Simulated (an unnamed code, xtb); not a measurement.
## Loss of CH3F: C4H7F → C3H4 + CH3F

Species: C4H7F `FC1CCC1`, singlet; C3H4 `C=C=C`, singlet; CH3F (fluoromethane) `CF`, singlet. 

Shapes, held fixed at every level: PBE0-D4/def2-TZVP. Programs: unnamed code, xtb 6.7.1. The zero-point and thermal change to 298 K, harmonic and unscaled (PBE0-D4/def2-TZVP), is -16.2 kJ/mol.

(1) Estimate ΔH(298 K) of this reaction.

Answers

(1) The highest level, CCSD(T)/CBS estimate, gives ΔH(298 K) = +137.4 kJ/mol; the levels span +110.6 to +201.7. GFN2-xTB strays far from the other rows. The column of differences is taken from that level and isn't an error. No measured value is set beside it here. The CBS estimate extrapolates MP2 from def2-TZVPP and def2-QZVPP and adds CCSD(T) − MP2 in the triple-zeta set, cores frozen. Core time is wall time times threads, on shared x86 and Arm servers, and rough.

| level | kind | ΔH(298 K) (kJ/mol) | less CCSD(T)/CBS estimate | core time (sum over the molecules) |
| --- | --- | --- | --- | --- |
| GFN2-xTB | semi-empirical | +201.7 | +64.3 | – |
| B3LYP-D4/def2-TZVPP | global hybrid | +110.6 | -26.8 | 18 s |
| PBE0-D4/def2-TZVPP | global hybrid | +159.3 | +21.9 | 12 s |
| r2SCAN0-D4/def2-TZVPP | global hybrid | +155.0 | +17.6 | 22 s |
| wB97M-V/def2-TZVPP | range-separated hybrid | +142.9 | +5.5 | 46 s |
| MP2/def2-SVP | perturbation theory | +169.7 | +32.3 | – |
| CCSD(T)/def2-SVP | coupled cluster or CI | +150.8 | +13.4 | 10 s |
| CCSD/def2-SVP | coupled cluster or CI | +152.1 | +14.7 | – |
| CCSD(T)/CBS estimate | coupled cluster or CI | +137.4 | 0.0 | 12 min |

Run times: wall time, on various AMD EPYC, Arm Neoverse and Intel Xeon processors (where recorded). PBE0-D4/def2-TZVP vibrational analysis in the unnamed code (3 runs, 5 to 12 atoms), 7.5 to 67 s each on 2 to 4 threads. Each time covers all that its run computed. Some hosts were shared, so the times are rough. The unnamed code was a development build.
